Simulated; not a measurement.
**C3H6F: vertical spin-state energies in Python**

Wanted for C3H6F: vertical spin-state energies. SMILES: C[CH]CF.

All numbers are computed with an electronic-structure code, driven from Python. Level of theory: r2SCAN0/def2-SVP.

## Step 1: Starting point

Bond lengths: C1–C2 1.426 Å, C2–C3 1.473 Å, C3–F4 1.270 Å, C1–H5 1.121 Å, C1–H6 1.091 Å, C1–H7 1.143 Å, C2–H8 1.128 Å, C3–H9 1.153 Å, C3–H10 1.101 Å. Angles (14 of 15 angles, heavy atoms first): C1–C2–C3 117.9°, C2–C3–F4 114.4°, C1–C2–H8 121.3°, C3–C2–H8 119.5°, C2–C1–H5 113.4°, C2–C1–H6 115.1°, C2–C1–H7 109.7°, C2–C3–H9 108.9°, C2–C3–H10 110.5°, F4–C3–H9 109.7°, F4–C3–H10 107.3°, H5–C1–H6 109.2°, H5–C1–H7 104.4°, H6–C1–H7 104.1°.

No structure file is read: the coordinates are typed or built in the script.

## Step 2: The code

The input, spin_c3h6f.py:

```python
'''Vertical spin-state energies of C3H6F.'''

import dft as az

BASIS_SET = 'def2-SVP'
FUNCTIONAL = 'r2scan0'

c3h6f = (
    az.Crystal.molecule()
    .atom('C', (-0.9022, 0.8269, 0.0591))
    .atom('C', (0.4305, 0.3878, -0.1973))
    .atom('C', (0.7346, -1.0405, -0.0073))
    .atom('F', (-0.2063, -1.8255, -0.3403))
    .atom('H', (-1.675, 0.273, -0.5348))
    .atom('H', (-1.194, 0.8318, 1.1108))
    .atom('H', (-1.0194, 1.9164, -0.2673))
    .atom('H', (1.2758, 1.1242, -0.3252))
    .atom('H', (1.0166, -1.219, 1.0964))
    .atom('H', (1.6226, -1.3263, -0.5913))
)

setup = c3h6f.calculation()
setup = setup.basis(gaussian=BASIS_SET).functional(FUNCTIONAL)
found = {}
for unpaired in [1, 3, 5]:
    report = setup.spin('collinear', total=unpaired).run(threads=1).report
    s = unpaired / 2
    found[unpaired] = report['free_energy_ev']
    print(f'2S+1 = {unpaired + 1}: E = {found[unpaired]:.5f} eV, <S^2> = {abs(report["mean_field"]["state"]["spin_squared"]):.3f} (pure state {s * (s + 1):.2f})')
lowest = min(found, key=found.get)
for unpaired, e in found.items():
    print(f'multiplicity {unpaired + 1}: {96.485332 * (e - found[lowest]):.1f} kJ/mol above the lowest')
```

## Step 3: What the engine is handed

The engine receives this input (first run):

```yaml
crystal:
  periodic: [false, false, false]
  atoms:
    - { symbol: C, position_ang: [-0.9022, 0.8269, 0.0591] }
    - { symbol: C, position_ang: [0.4305, 0.3878, -0.1973] }
    - { symbol: C, position_ang: [0.7346, -1.0405, -0.0073] }
    - { symbol: F, position_ang: [-0.2063, -1.8255, -0.3403] }
    - { symbol: H, position_ang: [-1.675, 0.273, -0.5348] }
    - { symbol: H, position_ang: [-1.194, 0.8318, 1.1108] }
    - { symbol: H, position_ang: [-1.0194, 1.9164, -0.2673] }
    - { symbol: H, position_ang: [1.2758, 1.1242, -0.3252] }
    - { symbol: H, position_ang: [1.0166, -1.219, 1.0964] }
    - { symbol: H, position_ang: [1.6226, -1.3263, -0.5913] }
basis:
  gaussian:
    orbitals: def2-SVP
hamiltonian:
  xc: r2scan0
magnetization:
  spin_polarized: true
  initial_magnetization: 1.0
```

## Step 4: The run

Command:

```console
> python spin_c3h6f.py
```

Standard output:

```text
2S+1 = 2: E = -5915.44890 eV, <S^2> = 0.758 (pure state 0.75)
2S+1 = 4: E = -5906.02101 eV, <S^2> = 3.759 (pure state 3.75)
2S+1 = 6: E = -5896.05470 eV, <S^2> = 8.761 (pure state 8.75)
multiplicity 2: 0.0 kJ/mol above the lowest
multiplicity 4: 909.7 kJ/mol above the lowest
multiplicity 6: 1871.3 kJ/mol above the lowest
```

Wall time 47 s (1 thread of Arm Neoverse V1, shared host); peak memory 0.36 GiB.

## Step 5: Inputs of later runs

The engine's inputs for the other runs:

Run 2, against run 1:

```diff
@@ -21 +21 @@
-  initial_magnetization: 1.0
+  initial_magnetization: 3.0
```

Run 3, against run 1:

```diff
@@ -21 +21 @@
-  initial_magnetization: 1.0
+  initial_magnetization: 5.0
```

Lines on the test bed's own set-up are left out of the output.

## Step 6: Run by run

The 3 runs, in the order started:

| run | 2S+1 | energy from run 1 (eV) | <S²> | SCF cycles | CPU time (s) |
| --- | --- | --- | --- | --- | --- |
| 1 | 2 | 0.0000 | 0.76 | 17 | 6.6 |
| 2 | 4 | 9.4279 | 3.76 | 52 | 25 |
| 3 | 6 | 19.3942 | 8.76 | 38 | 15 |

## Step 7: What came out

| quantity | value |
| --- | --- |
| runs compared | 3 |
| lowest | run 1 (2S+1 = 2) |
| next above it by | 9.428 eV |

What this shows: In order: multiplicity 2 (+0.00 eV), multiplicity 4 (+9.43 eV) and multiplicity 6 (+19.39 eV), all at the one geometry. Notes:
- The geometry is a force-field or estimated start, not a minimum of this method, and the basis set is short of its limit. All parts are taken at fixed geometry, without zero-point energy.
- The species is open-shell (spin multiplicity 2).
